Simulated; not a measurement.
# CHB (singlet): trial inputs and their diagnosis at distance B1–C2 = 1.995 Å

2 inputs are run for CHB (singlet) as typed; the log has to tell whether the result can be used and what must change.

Computed with an electronic-structure code, Gaussian basis. Level: the settings change from run to run.

41 further runs of the same task are left out: 13 for a known fault of the program, 20 that didn't finish, 8 set aside as unsound or not needed.

## 1. What is computed

The geometry derives from a PBE0/def2-TZVP stationary point (not a proven minimum). One bond is set to the value named and the two fragments are kept rigid.

3 atoms, charge 0, spin multiplicity 1.

Atoms are counted from 1 here; the program's logs count them from 0.

Bond lengths: B1–H3 1.177 Å.

## 2. Try 1

Contents of in.yaml:

```yaml
crystal:
  periodic: [false, false, false]
  atoms:
    - {symbol: B, position_ang: [0.000000, 0.000000, 0.272621]}
    - {symbol: C, position_ang: [0.000000, 0.000000, -1.722379]}
    - {symbol: H, position_ang: [0.000000, 0.000000, 1.449757]}
basis:
  gaussian: {orbitals: 6-31G}
magnetization: {spin_polarized: false}
correlation: {method: mrci, electrons: valence}
accuracy: high
output: {forces: true}
```

The run is started by

```
dft run in.yaml --threads 1 --pin off --events-out ev --progress --plain --max-ram 2393MiB
```

The log of the run:

```text
Error: YAML parse error: error: line 10 column 23: unknown variant `mrci`, expected one of mp2, rpa, ccsd, ccsd_t, bccd, bccd_t, ccsdt, ccsdt_q, ccsdt_q_b, ccsdtq, fci, sc_nevpt2, fic_nevpt4_sd, fic_mrcisd_q, fic_mrcisd_q_relaxed
  --> <input>:10:23
   |
 8 |   gaussian: {orbitals: 6-31G}
 9 | magnetization: {spin_polarized: false}
10 | correlation: {method: mrci, electrons: valence}
   |                       ^ unknown variant `mrci`, expected one of mp2, rpa, ccsd, ccsd_t, bccd, bccd_t, ccsdt, ccsdt_q, ccsdt_q_b, ccsdtq, fci, sc_nevpt2, fic_nevpt4_sd, fic_mrcisd_q, fic_mrcisd_q_relaxed
11 | accuracy: high
12 | output: {forces: true}
   |
```

Wall time 0.03 s (1 thread of Arm Neoverse V1, shared host).

**Diagnosis.** The run was refused. The method's name isn't one that the program knows. Cure: name one from the list in the message.

## 3. Try 2

Contents of in.yaml:

```yaml
crystal:
  periodic: [false, false, false]
  atoms:
    - {symbol: B, position_ang: [0.000000, 0.000000, 0.272621]}
    - {symbol: C, position_ang: [0.000000, 0.000000, -1.722379]}
    - {symbol: H, position_ang: [0.000000, 0.000000, 1.449757]}
basis:
  gaussian: {orbitals: 6-31G}
magnetization: {spin_polarized: false}
correlation: {method: fic_mrcisd_q, electrons: valence}
scf: {lower_state_search: off}
```

Launched as before.

The log of the run:

```text
Error: this correlation method needs an active space: name one as the reference
```

Run time: 0.03 s. Hardware: 1 thread of Arm Neoverse V1, shared host.

**Diagnosis.** The run was refused. This method needs an active space and has none. Fix: add an active_space block.

## 4. How the runs ended

| try | level | ended | cause | time |
| --- | --- | --- | --- | --- |
| 1 | 'mrci'/6-31G | refused | the method's name isn't one that the program knows | 0.03 s |
| 2 | 'fic_mrcisd_q'/6-31G | refused | this method needs an active space and has none | 0.03 s |

2 refused.
